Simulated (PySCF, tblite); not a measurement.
# H7OF5, a solvent cluster as drawn: NMR shifts, interaction energy, spin-spin couplings and core binding energies, part 3 of 4

tblite 0.8.0 and PySCF 2.14.0. Atoms count from 0, parts from 1.

## 6. Interaction energy: PBE0-D3(BJ)/def2-SVPD

Job settings and geometry (Å):

```
{"job": {"kind": "inter", "xc": "PBE0", "basis": "def2-SVPD", "disp": "d3bj"}, "charge": 0, "multiplicity": 1, "parts": [{"atoms": "0-2", "charge": 0, "multiplicity": 1}, {"atoms": "3-4", "charge": 0, "multiplicity": 1}, {"atoms": "5-6", "charge": 0, "multiplicity": 1}, {"atoms": "7-8", "charge": 0, "multiplicity": 1}, {"atoms": "9-10", "charge": 0, "multiplicity": 1}, {"atoms": "11-12", "charge": 0, "multiplicity": 1}]}
O      0.552217     0.570743    -0.164871
H      1.365886     0.112273    -0.510893
H     -0.149591     0.577779    -0.871164
F      1.258670     2.854628    -0.227034
H      0.841991     1.592748    -0.072861
F      3.458028     2.276794    -0.970937
H      2.602108     2.644523    -0.664296
F     -1.140951     1.145499    -1.994939
H     -0.965089     2.093833    -2.029016
F      2.859058    -0.091170    -1.051141
H      3.234396     0.797793    -1.071842
F     -0.427048     3.475349    -1.804617
H      0.298236     3.357517    -1.155925
```

Level: PBE0-D3(BJ)/def2-SVPD interaction energy, counterpoise and uncorrected, gas phase.

Standard output:

```text
part 1, own basis, geometry of the cluster
coarse grid: 2328 points
cycle   1  E = -76.2086679197  dE = -6.117e-02  |g| = 5.965e-01  |ddm| = 1.320e+00
cycle   2  E = -76.0985542535  dE =  1.101e-01  |g| = 9.608e-01  |ddm| = 8.657e-01
cycle   3  E = -76.2783383330  dE = -1.798e-01  |g| = 3.021e-02  |ddm| = 5.266e-01
cycle   4  E = -76.2785194564  dE = -1.811e-04  |g| = 4.583e-03  |ddm| = 2.010e-02
cycle   5  E = -76.2785230135  dE = -3.557e-06  |g| = 6.223e-04  |ddm| = 2.538e-03
final grid: 21952 points
cycle   6  E = -76.2927774714  dE = -8.386e-06  |g| = 4.261e-03  |ddm| = 1.171e-02
cycle   7  E = -76.2927731100  dE =  4.361e-06  |g| = 6.432e-03  |ddm| = 5.938e-03
cycle   8  E = -76.2927807761  dE = -7.666e-06  |g| = 8.333e-05  |ddm| = 3.540e-03
cycle   9  E = -76.2927807777  dE = -1.571e-09  |g| = 1.322e-05  |ddm| = 6.495e-05
cycle  10  E = -76.2927807777  dE = -4.025e-11  |g| = 1.916e-06  |ddm| = 1.070e-05
converged SCF energy = -76.2927807777

part 2, own basis, geometry of the cluster
coarse grid: 1712 points
cycle   1  E = -100.1089054283  dE = -1.414e-01  |g| = 5.549e-01  |ddm| = 7.704e-01
cycle   2  E = -99.8320453528  dE =  2.769e-01  |g| = 1.358e+00  |ddm| = 1.059e+00
cycle   3  E = -100.1850994603  dE = -3.531e-01  |g| = 4.316e-02  |ddm| = 6.820e-01
cycle   4  E = -100.1853851398  dE = -2.857e-04  |g| = 1.605e-02  |ddm| = 2.237e-02
cycle   5  E = -100.1854299521  dE = -4.481e-05  |g| = 3.350e-03  |ddm| = 6.345e-03
cycle   6  E = -100.1854324739  dE = -2.522e-06  |g| = 7.466e-05  |ddm| = 2.117e-03
final grid: 16976 points
cycle   7  E = -100.1964965196  dE = -2.980e-06  |g| = 4.875e-04  |ddm| = 2.682e-03
cycle   8  E = -100.1964964749  dE =  4.466e-08  |g| = 6.849e-04  |ddm| = 5.947e-04
cycle   9  E = -100.1964965545  dE = -7.956e-08  |g| = 1.474e-04  |ddm| = 4.136e-04
cycle  10  E = -100.1964965584  dE = -3.908e-09  |g| = 1.080e-05  |ddm| = 8.266e-05
cycle  11  E = -100.1964965584  dE = -2.055e-11  |g| = 1.693e-06  |ddm| = 7.185e-06
converged SCF energy = -100.1964965584

part 3, own basis, geometry of the cluster
coarse grid: 1712 points
cycle   1  E = -100.2285832762  dE = -8.631e-02  |g| = 4.390e-01  |ddm| = 9.292e-01
cycle   2  E = -100.1915810682  dE =  3.700e-02  |g| = 6.686e-01  |ddm| = 6.141e-01
cycle   3  E = -100.2643524636  dE = -7.277e-02  |g| = 2.417e-02  |ddm| = 3.482e-01
cycle   4  E = -100.2644461922  dE = -9.373e-05  |g| = 3.223e-03  |ddm| = 1.627e-02
cycle   5  E = -100.2644476842  dE = -1.492e-06  |g| = 2.757e-04  |ddm| = 1.510e-03
final grid: 16976 points
cycle   6  E = -100.2752619415  dE = -9.522e-06  |g| = 6.449e-04  |ddm| = 8.343e-03
cycle   7  E = -100.2752619340  dE =  7.514e-09  |g| = 7.404e-04  |ddm| = 6.126e-04
cycle   8  E = -100.2752620203  dE = -8.630e-08  |g| = 9.736e-05  |ddm| = 4.317e-04
cycle   9  E = -100.2752620218  dE = -1.557e-09  |g| = 5.589e-06  |ddm| = 4.678e-05
cycle  10  E = -100.2752620218  dE = -5.670e-12  |g| = 1.045e-06  |ddm| = 4.407e-06
converged SCF energy = -100.2752620218

part 4, own basis, geometry of the cluster
coarse grid: 1712 points
cycle   1  E = -100.2308953728  dE = -7.775e-02  |g| = 4.369e-01  |ddm| = 9.412e-01
cycle   2  E = -100.1965145402  dE =  3.438e-02  |g| = 6.546e-01  |ddm| = 6.050e-01
cycle   3  E = -100.2658583459  dE = -6.934e-02  |g| = 2.402e-02  |ddm| = 3.419e-01
cycle   4  E = -100.2659504782  dE = -9.213e-05  |g| = 2.990e-03  |ddm| = 1.603e-02
cycle   5  E = -100.2659517525  dE = -1.274e-06  |g| = 2.619e-04  |ddm| = 1.416e-03
final grid: 16976 points
cycle   6  E = -100.2767785406  dE = -1.044e-05  |g| = 1.088e-03  |ddm| = 8.859e-03
cycle   7  E = -100.2767784118  dE =  1.288e-07  |g| = 1.477e-03  |ddm| = 1.173e-03
cycle   8  E = -100.2767787583  dE = -3.465e-07  |g| = 4.049e-05  |ddm| = 7.783e-04
cycle   9  E = -100.2767787587  dE = -3.929e-10  |g| = 4.329e-06  |ddm| = 3.582e-05
converged SCF energy = -100.2767787587

part 5, own basis, geometry of the cluster
coarse grid: 1712 points
cycle   1  E = -100.2307073158  dE = -7.781e-02  |g| = 4.368e-01  |ddm| = 9.411e-01
cycle   2  E = -100.1963405165  dE =  3.437e-02  |g| = 6.544e-01  |ddm| = 6.049e-01
cycle   3  E = -100.2656563867  dE = -6.932e-02  |g| = 2.403e-02  |ddm| = 3.419e-01
cycle   4  E = -100.2657486041  dE = -9.222e-05  |g| = 2.990e-03  |ddm| = 1.604e-02
cycle   5  E = -100.2657498780  dE = -1.274e-06  |g| = 2.618e-04  |ddm| = 1.416e-03
final grid: 16976 points
cycle   6  E = -100.2767700759  dE = -1.097e-05  |g| = 9.314e-04  |ddm| = 8.816e-03
cycle   7  E = -100.2767700022  dE =  7.368e-08  |g| = 1.232e-03  |ddm| = 9.916e-04
cycle   8  E = -100.2767702435  dE = -2.413e-07  |g| = 4.998e-05  |ddm| = 6.602e-04
cycle   9  E = -100.2767702440  dE = -5.327e-10  |g| = 5.757e-06  |ddm| = 3.828e-05
converged SCF energy = -100.2767702440

part 6, own basis, geometry of the cluster
coarse grid: 1712 points
cycle   1  E = -100.2285541289  dE = -8.600e-02  |g| = 4.389e-01  |ddm| = 9.296e-01
cycle   2  E = -100.1916485050  dE =  3.691e-02  |g| = 6.681e-01  |ddm| = 6.138e-01
cycle   3  E = -100.2642935320  dE = -7.265e-02  |g| = 2.417e-02  |ddm| = 3.480e-01
cycle   4  E = -100.2643872592  dE = -9.373e-05  |g| = 3.215e-03  |ddm| = 1.626e-02
cycle   5  E = -100.2643887429  dE = -1.484e-06  |g| = 2.754e-04  |ddm| = 1.507e-03
final grid: 16976 points
cycle   6  E = -100.2753267162  dE = -9.806e-06  |g| = 6.294e-04  |ddm| = 8.303e-03
cycle   7  E = -100.2753267094  dE =  6.844e-09  |g| = 7.308e-04  |ddm| = 6.117e-04
cycle   8  E = -100.2753267938  dE = -8.441e-08  |g| = 8.984e-05  |ddm| = 4.243e-04
cycle   9  E = -100.2753267951  dE = -1.341e-09  |g| = 3.745e-06  |ddm| = 4.294e-05
cycle  10  E = -100.2753267951  dE = -3.411e-12  |g| = 4.168e-07  |ddm| = 3.240e-06
converged SCF energy = -100.2753267951

part 1, own basis, relaxed alone
coarse grid: 2328 points
cycle   1  E = -76.2117766449  dE = -1.765e-02  |g| = 6.001e-01  |ddm| = 1.365e+00
cycle   2  E = -76.1143760679  dE =  9.740e-02  |g| = 9.322e-01  |ddm| = 8.597e-01
cycle   3  E = -76.2809879238  dE = -1.666e-01  |g| = 2.874e-02  |ddm| = 5.167e-01
cycle   4  E = -76.2811501959  dE = -1.623e-04  |g| = 4.280e-03  |ddm| = 1.914e-02
cycle   5  E = -76.2811533015  dE = -3.106e-06  |g| = 5.767e-04  |ddm| = 2.430e-03
final grid: 21952 points
cycle   6  E = -76.2956798122  dE = -7.581e-06  |g| = 3.597e-03  |ddm| = 1.266e-02
cycle   7  E = -76.2956771277  dE =  2.684e-06  |g| = 5.249e-03  |ddm| = 5.055e-03
cycle   8  E = -76.2956821647  dE = -5.037e-06  |g| = 5.752e-05  |ddm| = 2.910e-03
cycle   9  E = -76.2956821656  dE = -9.530e-10  |g| = 4.360e-06  |ddm| = 6.055e-05
converged SCF energy = -76.2956821656

part 2, own basis, relaxed alone
coarse grid: 1712 points
cycle   1  E = -100.2357257335  dE = -4.982e-02  |g| = 4.327e-01  |ddm| = 9.803e-01
cycle   2  E = -100.2076019287  dE =  2.812e-02  |g| = 6.197e-01  |ddm| = 5.821e-01
cycle   3  E = -100.2687391689  dE = -6.114e-02  |g| = 2.324e-02  |ddm| = 3.262e-01
cycle   4  E = -100.2688244591  dE = -8.529e-05  |g| = 2.418e-03  |ddm| = 1.527e-02
cycle   5  E = -100.2688252725  dE = -8.134e-07  |g| = 2.282e-04  |ddm| = 1.185e-03
final grid: 16976 points
cycle   6  E = -100.2787949512  dE = -9.267e-06  |g| = 2.493e-03  |ddm| = 9.458e-03
cycle   7  E = -100.2787941480  dE =  8.032e-07  |g| = 3.419e-03  |ddm| = 2.832e-03
cycle   8  E = -100.2787959753  dE = -1.827e-06  |g| = 3.173e-05  |ddm| = 1.766e-03
cycle   9  E = -100.2787959757  dE = -3.149e-10  |g| = 5.229e-06  |ddm| = 4.104e-05
converged SCF energy = -100.2787959757

part 3, own basis, relaxed alone: E = -100.2787959757 (as before)

part 4, own basis, relaxed alone: E = -100.2787959757 (as before)

part 5, own basis, relaxed alone: E = -100.2787959757 (as before)

part 6, own basis, relaxed alone: E = -100.2787959757 (as before)

cluster
final grid: 106832 points
cycle   1  E = -577.7696683178  dE = -2.935e-01  |g| = 2.036e-01  |ddm| = 1.934e+00
cycle   2  E = -577.7770910208  dE = -7.423e-03  |g| = 1.584e-01  |ddm| = 4.226e-01
cycle   3  E = -577.7808395235  dE = -3.749e-03  |g| = 4.657e-02  |ddm| = 1.716e-01
cycle   4  E = -577.7811711130  dE = -3.316e-04  |g| = 1.407e-02  |ddm| = 4.084e-02
cycle   5  E = -577.7811971161  dE = -2.600e-05  |g| = 8.224e-03  |ddm| = 1.589e-02
cycle   6  E = -577.7812081321  dE = -1.102e-05  |g| = 6.440e-04  |ddm| = 5.959e-03
cycle   7  E = -577.7812081932  dE = -6.110e-08  |g| = 2.062e-04  |ddm| = 7.126e-04
cycle   8  E = -577.7812081996  dE = -6.435e-09  |g| = 6.568e-05  |ddm| = 1.699e-04
cycle   9  E = -577.7812082003  dE = -7.285e-10  |g| = 5.221e-06  |ddm| = 5.093e-05
converged SCF energy = -577.7812082003

part 1 in the basis of the cluster
final grid: 106832 points
cycle   1  E = -76.2941721231  dE = -1.393e-03  |g| = 2.603e-03  |ddm| = 6.350e-01
cycle   2  E = -76.2941745414  dE = -2.418e-06  |g| = 2.576e-04  |ddm| = 2.738e-02
cycle   3  E = -76.2941745501  dE = -8.652e-09  |g| = 2.578e-04  |ddm| = 2.001e-03
cycle   4  E = -76.2941745614  dE = -1.132e-08  |g| = 5.856e-05  |ddm| = 1.853e-04
cycle   5  E = -76.2941745620  dE = -6.454e-10  |g| = 4.446e-06  |ddm| = 5.085e-05
converged SCF energy = -76.2941745620

part 2 in the basis of the cluster
final grid: 106832 points
cycle   1  E = -100.1977011103  dE = -1.219e-03  |g| = 2.847e-03  |ddm| = 3.970e-01
cycle   2  E = -100.1977026104  dE = -1.500e-06  |g| = 2.294e-03  |ddm| = 2.467e-02
cycle   3  E = -100.1977030690  dE = -4.585e-07  |g| = 1.671e-03  |ddm| = 3.610e-03
cycle   4  E = -100.1977035653  dE = -4.963e-07  |g| = 6.296e-05  |ddm| = 1.028e-03
cycle   5  E = -100.1977035659  dE = -6.316e-10  |g| = 5.475e-06  |ddm| = 6.165e-05
converged SCF energy = -100.1977035659

part 3 in the basis of the cluster
final grid: 106832 points
cycle   1  E = -100.2762022475  dE = -9.443e-04  |g| = 2.052e-03  |ddm| = 3.983e-01
cycle   2  E = -100.2762033436  dE = -1.096e-06  |g| = 9.388e-04  |ddm| = 1.304e-02
cycle   3  E = -100.2762033737  dE = -3.012e-08  |g| = 8.391e-04  |ddm| = 1.232e-03
cycle   4  E = -100.2762034846  dE = -1.109e-07  |g| = 1.161e-05  |ddm| = 4.826e-04
cycle   5  E = -100.2762034846  dE = -2.049e-11  |g| = 1.941e-06  |ddm| = 1.567e-05
converged SCF energy = -100.2762034846

part 4 in the basis of the cluster
final grid: 106832 points
cycle   1  E = -100.2776877933  dE = -9.189e-04  |g| = 2.056e-03  |ddm| = 4.406e-01
cycle   2  E = -100.2776889060  dE = -1.113e-06  |g| = 9.217e-04  |ddm| = 1.479e-02
cycle   3  E = -100.2776889353  dE = -2.926e-08  |g| = 8.229e-04  |ddm| = 1.164e-03
cycle   4  E = -100.2776890416  dE = -1.063e-07  |g| = 1.336e-05  |ddm| = 5.056e-04
cycle   5  E = -100.2776890416  dE = -2.709e-11  |g| = 1.741e-06  |ddm| = 1.485e-05
converged SCF energy = -100.2776890416

part 5 in the basis of the cluster
final grid: 106832 points
cycle   1  E = -100.2776838368  dE = -9.140e-04  |g| = 2.062e-03  |ddm| = 4.342e-01
cycle   2  E = -100.2776849418  dE = -1.105e-06  |g| = 9.522e-04  |ddm| = 1.465e-02
cycle   3  E = -100.2776849787  dE = -3.694e-08  |g| = 8.277e-04  |ddm| = 1.169e-03
cycle   4  E = -100.2776850862  dE = -1.075e-07  |g| = 1.314e-05  |ddm| = 5.118e-04
cycle   5  E = -100.2776850862  dE = -2.571e-11  |g| = 1.744e-06  |ddm| = 1.479e-05
converged SCF energy = -100.2776850862

part 6 in the basis of the cluster
final grid: 106832 points
cycle   1  E = -100.2762594966  dE = -9.401e-04  |g| = 2.045e-03  |ddm| = 4.018e-01
cycle   2  E = -100.2762605921  dE = -1.096e-06  |g| = 9.166e-04  |ddm| = 1.310e-02
cycle   3  E = -100.2762606171  dE = -2.498e-08  |g| = 8.340e-04  |ddm| = 1.215e-03
cycle   4  E = -100.2762607266  dE = -1.095e-07  |g| = 1.171e-05  |ddm| = 4.787e-04
cycle   5  E = -100.2762607267  dE = -2.100e-11  |g| = 1.931e-06  |ddm| = 1.552e-05
converged SCF energy = -100.2762607267

Interaction energy (kcal/mol)
  counterpoise     -116.543
  uncorrected      -120.521
  dispersion part    -2.655
  deformation        60.366
  binding           -56.177

Decomposition of the uncorrected value (kcal/mol)
  electrostatic    -144.883
  Pauli             218.413
  orbital          -191.395
  dispersion         -2.655

Charge of each part in the cluster: 0.171 -0.133 -0.018 -0.001 -0.001 -0.018
```

It took 19 s on 1 thread of AMD EPYC 9R45, shared host; peak memory 0.73 GiB.

In short: -116.5 kcal/mol with counterpoise, basis-set superposition error 3.98.

At this geometry H4 has moved to O0 of another part (1.07 Å), so this energy is mostly that of cutting a chemical bond between strained fragments, not an intermolecular interaction.

## 7. Spin-spin couplings: B3LYP/pcJ-1

Job settings and geometry (Å):

```
{"job": {"kind": "j", "xc": "B3LYP", "basis": "pcJ-1"}, "charge": 0, "multiplicity": 1, "parts": [{"atoms": "0-2", "charge": 0, "multiplicity": 1}, {"atoms": "3-4", "charge": 0, "multiplicity": 1}, {"atoms": "5-6", "charge": 0, "multiplicity": 1}, {"atoms": "7-8", "charge": 0, "multiplicity": 1}, {"atoms": "9-10", "charge": 0, "multiplicity": 1}, {"atoms": "11-12", "charge": 0, "multiplicity": 1}]}
O      0.552217     0.570743    -0.164871
H      1.365886     0.112273    -0.510893
H     -0.149591     0.577779    -0.871164
F      1.258670     2.854628    -0.227034
H      0.841991     1.592748    -0.072861
F      3.458028     2.276794    -0.970937
H      2.602108     2.644523    -0.664296
F     -1.140951     1.145499    -1.994939
H     -0.965089     2.093833    -2.029016
F      2.859058    -0.091170    -1.051141
H      3.234396     0.797793    -1.071842
F     -0.427048     3.475349    -1.804617
H      0.298236     3.357517    -1.155925
```

With the program's defaults for keys left out, this is: B3LYP/pcJ-1 indirect spin-spin coupling, non-relativistic, gas phase.

Standard output:

```text
coarse grid: 10856 points
cycle   1  E = -578.5219202280  dE = -1.287e-02  |g| = 1.155e+00  |ddm| = 1.923e+00
cycle   2  E = -578.4183585076  dE =  1.036e-01  |g| = 1.497e+00  |ddm| = 1.089e+00
cycle   3  E = -578.7111377801  dE = -2.928e-01  |g| = 6.530e-02  |ddm| = 6.154e-01
cycle   4  E = -578.7113965517  dE = -2.588e-04  |g| = 4.857e-02  |ddm| = 4.785e-02
cycle   5  E = -578.7117254763  dE = -3.289e-04  |g| = 7.152e-03  |ddm| = 2.320e-02
cycle   6  E = -578.7117319057  dE = -6.429e-06  |g| = 1.463e-03  |ddm| = 3.066e-03
final grid: 106832 points
cycle   7  E = -578.7545960592  dE = -3.098e-04  |g| = 4.735e-03  |ddm| = 1.832e-02
cycle   8  E = -578.7545945237  dE =  1.536e-06  |g| = 5.365e-03  |ddm| = 3.925e-03
cycle   9  E = -578.7545981247  dE = -3.601e-06  |g| = 1.145e-03  |ddm| = 2.782e-03
cycle  10  E = -578.7545982816  dE = -1.569e-07  |g| = 4.176e-04  |ddm| = 6.059e-04
cycle  11  E = -578.7545983040  dE = -2.240e-08  |g| = 6.468e-05  |ddm| = 1.832e-04
cycle  12  E = -578.7545983045  dE = -5.073e-10  |g| = 1.809e-05  |ddm| = 3.111e-05
converged SCF energy = -578.7545983045

Indirect spin-spin couplings (Hz)
  i      j    bonds     total        FC       PSO       DSO        SD
  0 O    1 H    1    -89.713   -83.620    -6.109    -0.405     0.421
  0 O    2 H    1    -89.694   -83.581    -6.128    -0.405     0.421
  0 O    3 F   99    -40.510   -49.307    13.304    -0.073    -4.434
  0 O    4 H    1    -64.276   -61.501    -2.728    -0.573     0.526
  0 O    5 F   99      0.989     0.645     0.324     0.020     0.001
  0 O    7 F   99    -17.464   -21.549     6.796    -0.051    -2.660
  0 O    8 H   99      0.427     0.386     0.007     0.004     0.030
  0 O    9 F   99    -17.472   -21.577     6.837    -0.051    -2.682
  0 O   10 H   99      0.438     0.398     0.008     0.002     0.029
  0 O   11 F   99      0.968     0.627     0.317     0.021     0.002
  1 H    3 F   99     -6.408    -6.107    -0.081    -0.112    -0.108
  1 H    4 H    2     -7.971    -8.039     2.208    -2.140         -
  2 H    3 F   99     -6.490    -6.188    -0.090    -0.097    -0.115
  2 H    4 H    2     -8.066    -8.135     2.178    -2.109         -
  2 H   11 F   99      0.212    -0.030    -0.023     0.642    -0.377
  3 F    4 H   99    -78.636   -80.591    -2.509     5.381    -0.917
  3 F    5 F   99    -16.344    71.226  -120.121     0.294    32.257
  3 F    6 H   99    -71.409   -75.328    -3.406     5.929     1.397
  3 F    7 F   99     -8.033    -4.790    -3.402    -0.061     0.220
  3 F    8 H   99     -0.335    -0.484    -0.564     1.010    -0.297
  3 F    9 F   99     -7.791    -4.599    -3.350    -0.070     0.228
  3 F   10 H   99     -0.209    -0.359    -0.535     0.991    -0.305
  3 F   11 F   99    -15.995    72.272  -120.582     0.292    32.023
  3 F   12 H   99    -71.582   -75.491    -3.434     5.937     1.405
  4 H    5 F   99     -0.367    -0.866     0.121     0.766    -0.387
  4 H    6 H   99      0.160    -0.073    -3.099     3.333         -
  4 H    7 F   99     -2.575    -3.169     0.065     0.529         -
  4 H    9 F   99     -2.544    -3.133     0.077     0.512         -
  4 H   11 F   99     -0.378    -0.864     0.121     0.752    -0.386
  4 H   12 H   99      0.159    -0.070    -3.048     3.277         -
  5 F    6 H    1    337.336   248.088    97.839     2.953   -11.545
  5 F    8 H   99      0.152     0.055     0.176    -0.023    -0.056
  5 F    9 F   99    -24.533    37.606   -94.016     0.089    31.789
  5 F   10 H   99    -63.472   -67.063    -4.497     5.397     2.691
  5 F   11 F   99     -2.526    -2.271     0.619    -0.311    -0.563
  5 F   12 H   99     -0.550    -0.904     0.054     0.371    -0.071
  6 H    7 F   99      0.193    -0.008     0.139     0.061         -
  6 H    9 F   99     -2.274    -2.801     0.792    -0.265         -
  6 H   11 F   99     -0.553    -0.899     0.048     0.374    -0.075
  6 H   12 H   99      0.182    -0.145    -1.860     2.188         -
  7 F   11 F   99    -27.907    34.150   -93.961     0.088    31.816
  7 F   12 H   99     -2.338    -2.870     0.779    -0.247         -
  8 H   11 F   99    -62.471   -66.061    -4.494     5.393     2.691
  9 F   10 H    1    384.594   269.103   112.978     2.514         -
  9 F   12 H   99      0.191    -0.007     0.178     0.020         -
 11 F   12 H    1    338.123   248.765    97.904     2.949   -11.495

== part 1 alone, relaxed ==
coarse grid: 2328 points
cycle   1  E = -76.3259652542  dE =  1.318e-02  |g| = 7.132e-01  |ddm| = 9.769e-01
cycle   2  E = -76.2352308484  dE =  9.073e-02  |g| = 1.028e+00  |ddm| = 8.167e-01
cycle   3  E = -76.4127057488  dE = -1.775e-01  |g| = 2.628e-02  |ddm| = 4.963e-01
cycle   4  E = -76.4128129666  dE = -1.072e-04  |g| = 4.480e-03  |ddm| = 1.216e-02
cycle   5  E = -76.4128155627  dE = -2.596e-06  |g| = 3.966e-04  |ddm| = 1.733e-03
final grid: 21952 points
cycle   6  E = -76.4283541854  dE = -4.340e-05  |g| = 1.625e-03  |ddm| = 4.685e-03
cycle   7  E = -76.4283541267  dE =  5.866e-08  |g| = 1.299e-03  |ddm| = 1.049e-03
cycle   8  E = -76.4283543503  dE = -2.235e-07  |g| = 5.617e-04  |ddm| = 7.960e-04
cycle   9  E = -76.4283543971  dE = -4.687e-08  |g| = 5.925e-06  |ddm| = 2.352e-04
cycle  10  E = -76.4283543971  dE = -6.395e-12  |g| = 1.147e-06  |ddm| = 4.097e-06
converged SCF energy = -76.4283543971

Indirect spin-spin couplings (Hz)
  i      j    bonds     total        FC       PSO       DSO        SD
  0 O    1 H    1    -70.315   -56.710   -13.254    -0.065    -0.286
  0 O    2 H    1    -70.315   -56.709   -13.254    -0.065    -0.286

== part 2 alone, relaxed ==
coarse grid: 1712 points
cycle   1  E = -100.3927520842  dE = -3.063e-02  |g| = 5.286e-01  |ddm| = 6.932e-01
cycle   2  E = -100.3653096160  dE =  2.744e-02  |g| = 7.299e-01  |ddm| = 5.186e-01
cycle   3  E = -100.4350391878  dE = -6.973e-02  |g| = 2.142e-02  |ddm| = 2.796e-01
cycle   4  E = -100.4351035744  dE = -6.439e-05  |g| = 4.179e-03  |ddm| = 1.049e-02
cycle   5  E = -100.4351055605  dE = -1.986e-06  |g| = 7.817e-05  |ddm| = 1.448e-03
final grid: 16976 points
cycle   6  E = -100.4417514314  dE = -4.274e-05  |g| = 2.694e-03  |ddm| = 5.304e-03
cycle   7  E = -100.4417509179  dE =  5.135e-07  |g| = 3.314e-03  |ddm| = 2.227e-03
cycle   8  E = -100.4417522909  dE = -1.373e-06  |g| = 1.435e-04  |ddm| = 1.248e-03
cycle   9  E = -100.4417522930  dE = -2.154e-09  |g| = 1.044e-05  |ddm| = 4.948e-05
cycle  10  E = -100.4417522931  dE = -1.555e-11  |g| = 1.339e-06  |ddm| = 5.602e-06
converged SCF energy = -100.4417522931

Indirect spin-spin couplings (Hz)
  i      j    bonds     total        FC       PSO       DSO        SD
  0 F    1 H    1    365.076   153.472   218.341     0.320    -7.057

== part 5 alone, relaxed ==
coarse grid: 1712 points
cycle   1  E = -100.3927520842  dE = -3.063e-02  |g| = 5.286e-01  |ddm| = 6.932e-01
cycle   2  E = -100.3653096160  dE =  2.744e-02  |g| = 7.299e-01  |ddm| = 5.186e-01
cycle   3  E = -100.4350391878  dE = -6.973e-02  |g| = 2.142e-02  |ddm| = 2.796e-01
cycle   4  E = -100.4351035744  dE = -6.439e-05  |g| = 4.179e-03  |ddm| = 1.049e-02
cycle   5  E = -100.4351055605  dE = -1.986e-06  |g| = 7.817e-05  |ddm| = 1.448e-03
final grid: 16976 points
cycle   6  E = -100.4417514314  dE = -4.274e-05  |g| = 2.694e-03  |ddm| = 5.304e-03
cycle   7  E = -100.4417509179  dE =  5.135e-07  |g| = 3.314e-03  |ddm| = 2.227e-03
cycle   8  E = -100.4417522909  dE = -1.373e-06  |g| = 1.435e-04  |ddm| = 1.248e-03
cycle   9  E = -100.4417522930  dE = -2.154e-09  |g| = 1.044e-05  |ddm| = 4.948e-05
cycle  10  E = -100.4417522931  dE = -1.555e-11  |g| = 1.339e-06  |ddm| = 5.602e-06
converged SCF energy = -100.4417522931

Indirect spin-spin couplings (Hz)
  i      j    bonds     total        FC       PSO       DSO        SD
  0 F    1 H    1    365.057   153.452   218.342     0.320    -7.057
```

Run time: 19 s. Hardware: 1 thread of AMD EPYC 9R45, shared host; peak memory 0.93 GiB.

A choice of the couplings up to four bonds, sorted by the number of bonds; isotopes 19F, 1H, 17O:

| pair | bonds | J (Hz) | Fermi contact (Hz) |
| --- | --- | --- | --- |
| F9–H10 | 1 | 384.6 | 269.1 |
| F11–H12 | 1 | 338.1 | 248.8 |
| F5–H6 | 1 | 337.3 | 248.1 |
| O0–H1 | 1 | -89.7 | -83.6 |
| O0–H2 | 1 | -89.7 | -83.6 |
| O0–H4 | 1 | -64.3 | -61.5 |
| H2–H4 | 2 | -8.1 | -8.1 |
| H1–H4 | 2 | -8.0 | -8.0 |

The spin-dipole term was solved for some atoms only; pairs without it lack that part.

Quadrupole couplings from the field gradients of the same density:

| atom | isotope | eQq/h (MHz) | η |
| --- | --- | --- | --- |
| O0 | 17O | 8.024 | 0.33 |

[end of part 3 of 4]
